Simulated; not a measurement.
Born–Oppenheimer molecular dynamics of F₂H₂Si (5 atoms, charge 0, multiplicity 1). It goes on from the last frame of an earlier run, with new velocities.

Computed with RKS B3LYP-D4/6-31G*.

| Property | Result |
| --- | --- |
| ensemble | NVT, Nosé–Hoover chain |
| time step | 0.5 fs |
| steps asked | 166 |
| set temperature | 200 K |
| thermostat | time constant 100 fs, chain length 3 (defaults) |
| seed | 999061 |

First frame:

```xyz
5
Properties=species:S:1:pos:R:3
Si -0.175 -0.163 -0.133
F 0.872 0.042 1.109
H 0.647 -0.548 -1.351
H -0.994 1.034 -0.306
F -1.280 -1.280 0.345
```

Task: What does the run give?

Result: All steps were run.

```
steps done                                               : 166
time covered                                             : 83 fs
mean temperature over the second half                    : 245 K
spread of the potential energy over the second half      : 7.1 meV per atom
mean potential energy of the second half above the start : -5.6 meV per atom
```

The conserved energy stayed within 0.054 meV per atom of its start (net change -0.042 meV per atom), so the integration is sound. The mean temperature of the second half is 23 % above the set value. A run of 0.083 ps of so small a system gives no equilibrium averages.

Task: What happens to the structure?

Result: The same pairs are bonded in the first frame and the last. Pairs count as bonded within 1.25 times the sum of covalent radii (0.12 Å more for H–H). This is one draw of velocities; another would differ in detail.

Task: How do temperature and energy run in time?

Result: 
```
time (fs)  T (K)  potential energy less start (eV)  conserved less start (meV/atom)
      0.0    200                             0.000                             0.00
      4.0    241                            -0.016                            -0.02
      8.0    249                            -0.019                             0.01
     12.0    354                            -0.060                            -0.04
     16.0    265                            -0.026                             0.00
     20.0    205                            -0.003                            -0.02
     24.0    159                             0.014                             0.01
     28.0    292                            -0.038                            -0.02
     32.0    325                            -0.051                            -0.02
     36.0    236                            -0.017                             0.00
     40.0    182                             0.003                            -0.01
     44.0    217                            -0.011                             0.01
     48.0    339                            -0.060                            -0.05
     52.0    220                            -0.015                             0.01
     56.0    189                            -0.004                            -0.01
     60.0    272                            -0.037                             0.00
     64.0    373                            -0.078                            -0.04
     68.0    211                            -0.017                            -0.01
     72.0     73                             0.036                             0.01
     76.0    170                            -0.003                            -0.01
     80.0    346                            -0.073                            -0.01
```

The run took 3.4 min on 1 thread of AMD EPYC 7B13 (Zen 3) (shared host), peak memory 0.11 GiB.
